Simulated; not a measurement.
## How far a parabola holds: energy against volume of rock-salt CsF

We consider rock-salt CsF, described by r²SCAN (plane waves, PAW). Numerical settings: plane-wave cutoff 560 eV, 10×10×10 k mesh, Fermi–Dirac smearing 0.01 eV, scalar-relativistic PAW data made under PBE. The cell has no free parameter but its volume, all volumes share cutoff and mesh, and the runs aren't spin-polarised. Energies are free energies at the run's smearing, counted from the lowest row; static lattice.

| V (Å³/atom) | E (meV/atom) |
|---|---|
| 25.531 | ? |
| 26.074 | 3.82 |
| 26.617 | 0.91 |
| 27.161 | 0.00 |
| 27.704 | 0.84 |
| 28.247 | 3.22 |

### Question
Using a parabola, estimate the missing E at V = 25.531 from the other rows, showing the fit.

### Answer
With u = V - 27.2, the rows have u = -1.1260, -0.5830, -0.0390, 0.5040, 1.0470. Least squares gives E = -0.009 + 0.0020·u + 2.9846·u². Residuals (row less fit): 0.047, -0.094, 0.005, 0.090, -0.045; standard error 0.103 (degrees of freedom: 2). The fitted curve has its minimum at V = 27.2, where E = -0.01. Its curvature is d²E/dV² = 2 × 2.9846 meV/Å⁶, so B = V0·d²E/dV² × 0.1602 = 26.0 GPa. At the withheld row, u = -1.6690, so E = -0.009 + 0.0020 × (-1.6690) + 2.9846 × (-1.6690)² = 8.301 meV/atom. The calculation gives 8.97 meV/atom, 0.669 meV/atom above the prediction (7.5 % of the range of E in the table). The row lies outside the fitted rows, so this is an extrapolation. From the scatter of the fitted rows alone, a prediction at this place has a standard error of 0.244 meV/atom, so the miss is 2.7 times that.

The residuals are curvature that a parabola lacks, not noise. A solid that stiffens under compression and softens on expansion lies above the parabola at the compressed end and under it at the expanded end, as this row does. A third-order Birch-Murnaghan fit to the whole scan has B0 = 25.8 GPa. Only scans are tabulated whose curvature falls smoothly with volume, and where the parabola meets the shown rows within 5 % of their range and misses the end by 0.1 meV or more.

Spin–orbit coupling is not included.

The program is a quantum-chemistry and plane-wave code.
